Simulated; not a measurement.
Born–Oppenheimer molecular dynamics of C2H7B (10 atoms, charge 0, multiplicity 1). It starts from a relaxed structure.

The calculation used RKS PBE-D4/6-31G*.

* ensemble: NVT, Langevin thermostat
* time step: 1 fs
* steps asked: 250
* set temperature: 700 K
* friction: 0.005 /fs
* seed: 109699

Frames 1 fs apart, positions in Å.

Velocities at 190 fs (Å/ps):

```
B 7.87 9.24 -1.11
H 8.52 40.84 -16.08
C 9.37 10.74 -1.72
H 36.74 18.95 -7.57
H -8.38 46.46 -3.64
H 39.59 -43.03 -17.96
C -4.77 8.67 -1.15
H 24.60 -19.49 -0.71
H -26.26 56.68 -7.97
H -12.35 8.74 -40.88
```

```xyz
10
Properties=species:S:1:pos:R:3 time_fs=190 energy_less_start_eV=0.380 T=882
B 0.162 0.920 -0.248
H -0.081 1.504 0.859
C 1.572 0.780 -1.025
H 1.818 1.874 -1.373
H 2.459 0.336 -0.433
H 1.540 0.240 -1.957
C -1.161 0.416 -1.027
H -1.137 0.175 -2.108
H -1.543 -0.486 -0.518
H -1.938 1.223 -0.933
10
Properties=species:S:1:pos:R:3 time_fs=191 energy_less_start_eV=0.356 T=874
B 0.170 0.929 -0.250
H -0.069 1.541 0.840
C 1.582 0.791 -1.026
H 1.855 1.887 -1.378
H 2.447 0.387 -0.440
H 1.577 0.194 -1.978
C -1.165 0.425 -1.028
H -1.111 0.156 -2.108
H -1.571 -0.430 -0.525
H -1.950 1.230 -0.971
10
Properties=species:S:1:pos:R:3 time_fs=192 energy_less_start_eV=0.404 T=845
B 0.176 0.938 -0.252
H -0.051 1.571 0.812
C 1.592 0.804 -1.027
H 1.893 1.885 -1.378
H 2.431 0.442 -0.446
H 1.608 0.150 -1.992
C -1.169 0.436 -1.030
H -1.082 0.138 -2.103
H -1.601 -0.381 -0.526
H -1.962 1.233 -1.004
10
Properties=species:S:1:pos:R:3 time_fs=193 energy_less_start_eV=0.447 T=826
B 0.183 0.947 -0.256
H -0.026 1.596 0.779
C 1.601 0.817 -1.029
H 1.928 1.870 -1.373
H 2.419 0.498 -0.444
H 1.636 0.114 -1.994
C -1.173 0.449 -1.032
H -1.054 0.122 -2.094
H -1.637 -0.346 -0.515
H -1.974 1.234 -1.036
10
Properties=species:S:1:pos:R:3 time_fs=194 energy_less_start_eV=0.429 T=845
B 0.189 0.956 -0.261
H 0.006 1.621 0.741
C 1.611 0.830 -1.033
H 1.961 1.847 -1.366
H 2.419 0.547 -0.426
H 1.660 0.092 -1.979
C -1.176 0.462 -1.036
H -1.027 0.111 -2.081
H -1.680 -0.328 -0.493
H -1.981 1.232 -1.067
10
Properties=species:S:1:pos:R:3 time_fs=195 energy_less_start_eV=0.393 T=847
B 0.194 0.965 -0.268
H 0.042 1.643 0.702
C 1.619 0.843 -1.038
H 1.990 1.820 -1.362
H 2.436 0.590 -0.396
H 1.679 0.085 -1.948
C -1.179 0.475 -1.039
H -0.999 0.099 -2.066
H -1.724 -0.317 -0.465
H -1.982 1.232 -1.094
10
Properties=species:S:1:pos:R:3 time_fs=196 energy_less_start_eV=0.408 T=858
B 0.199 0.974 -0.277
H 0.080 1.664 0.668
C 1.626 0.854 -1.044
H 2.016 1.798 -1.365
H 2.461 0.627 -0.356
H 1.694 0.093 -1.901
C -1.181 0.488 -1.042
H -0.971 0.087 -2.046
H -1.765 -0.306 -0.436
H -1.980 1.238 -1.119
10
Properties=species:S:1:pos:R:3 time_fs=197 energy_less_start_eV=0.491 T=767
B 0.204 0.982 -0.289
H 0.118 1.685 0.644
C 1.633 0.864 -1.051
H 2.040 1.786 -1.377
H 2.486 0.657 -0.313
H 1.707 0.113 -1.846
C -1.183 0.499 -1.045
H -0.944 0.075 -2.025
H -1.796 -0.289 -0.412
H -1.975 1.249 -1.141
10
Properties=species:S:1:pos:R:3 time_fs=198 energy_less_start_eV=0.604 T=692
B 0.210 0.991 -0.303
H 0.158 1.710 0.629
C 1.639 0.872 -1.056
H 2.065 1.789 -1.400
H 2.502 0.681 -0.272
H 1.721 0.133 -1.793
C -1.183 0.508 -1.045
H -0.920 0.060 -2.005
H -1.813 -0.265 -0.396
H -1.966 1.262 -1.163
10
Properties=species:S:1:pos:R:3 time_fs=199 energy_less_start_eV=0.654 T=667
B 0.215 1.000 -0.319
H 0.200 1.735 0.621
C 1.647 0.879 -1.057
H 2.086 1.807 -1.431
H 2.504 0.700 -0.234
H 1.738 0.140 -1.756
C -1.184 0.517 -1.043
H -0.903 0.042 -1.986
H -1.817 -0.232 -0.392
H -1.954 1.279 -1.186
10
Properties=species:S:1:pos:R:3 time_fs=200 energy_less_start_eV=0.555 T=705
B 0.218 1.009 -0.336
H 0.241 1.760 0.621
C 1.656 0.887 -1.054
H 2.100 1.833 -1.466
H 2.492 0.716 -0.208
H 1.757 0.128 -1.746
C -1.183 0.524 -1.039
H -0.894 0.024 -1.970
H -1.809 -0.195 -0.396
H -1.938 1.301 -1.214
10
Properties=species:S:1:pos:R:3 time_fs=201 energy_less_start_eV=0.407 T=830
B 0.222 1.018 -0.355
H 0.279 1.780 0.623
C 1.666 0.897 -1.048
H 2.107 1.858 -1.503
H 2.465 0.732 -0.199
H 1.780 0.098 -1.756
C -1.183 0.531 -1.034
H -0.896 0.008 -1.954
H -1.790 -0.155 -0.408
H -1.915 1.328 -1.243
```

Of the whole run (250 fs, mean temperature of the second half 661 K): A run of 0.25 ps of so small a system gives no equilibrium averages.

Time of the run: 5 min on 1 thread of Arm Neoverse V2, on a shared host, peak memory 0.11 GiB.
